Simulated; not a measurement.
Reaction (ligand exchange at a P–N bond): `FC(F)=NP` + `NCS` → `NCSP` + `N=C(F)F`

Isolated molecules relaxed with PBE0-D4/def2-TZVP; ΔE leaves out vibrations. CCSD(T)/CBS adds triple-zeta CCSD(T) − MP2 to the extrapolated MP2 energy (def2 sets, frozen cores). Functionals use def2-TZVPP. B3LYP here is the variant with VWN-RPA as its local correlation; programs differ in this. HSE06 is defined as in plane-wave codes. One conformer a species, not always the lowest.

Task: Is it downhill or uphill in electronic energy at CCSD(T)/CBS, and by how much? (Best estimate.)

Result: Computed: Downhill: ΔE = -12.8 kcal/mol.

Task: What do these levels give: LDA (SPW92), PBE-D4, B97M-V, r2SCANh-D4, r2SCAN0-D4, HSE06-D4, ωB97M-V, r2SCAN, B3LYP, CAM-B3LYP, RPA@PBE/def2-TZVPP, CCSD(T)/def2-TZVPP? (An estimate is asked.)

Result: The calculation gave: LDA (SPW92) -13.6, PBE-D4 -14.6, B97M-V -13.6, r2SCANh-D4 -13.8, r2SCAN0-D4 -13.6, HSE06-D4 -14.0, ωB97M-V -12.0, r2SCAN -13.8, B3LYP -11.3, CAM-B3LYP -10.2, RPA@PBE/def2-TZVPP -11.0, CCSD(T)/def2-TZVPP -12.1 kcal/mol.

Largest T1 diagnostic among the species: 0.014.

From BLYP to BHLYP (50 % exact exchange), in def2-TZVPP and without D4, ΔE moves by +1.0 kcal/mol. The D4 term adds −1.1 kcal/mol with B3LYP and −0.6 kcal/mol with PBE0; it sums over pairs of atoms, weighted by their polarisabilities, and B3LYP, whose exchange is more repulsive, gets the larger term. Leaving LDA and LC-ωPBE aside and taking each functional with its dispersion term where it has one, the values, not all of them listed here, spread over 3.9 kcal/mol, from revPBE-D4 to CAM-B3LYP-D4.

Wall times of runs on species here (5 to 10 atoms): revPBE-D4/def2-TZVPP single point (4 runs), 1.3 to 3.1 s each; PBE-D4/def2-TZVPP single point (4 runs), 1.6 to 3.8 s each; B3LYP-D4/def2-TZVPP single point (4 runs), 2.4 to 7 s each; r2SCANh-D4/def2-TZVPP single point (4 runs), 3.3 to 8 s each; PBE0-D4/def2-TZVP relaxation (4 runs), 16 to 50 s each; PBE0-D4/def2-TZVP vibrational analysis (4 runs), 53 s to 3.3 min each. They ran on 2 threads of various Arm Neoverse processors. The hosts were shared, and the program was a development build.
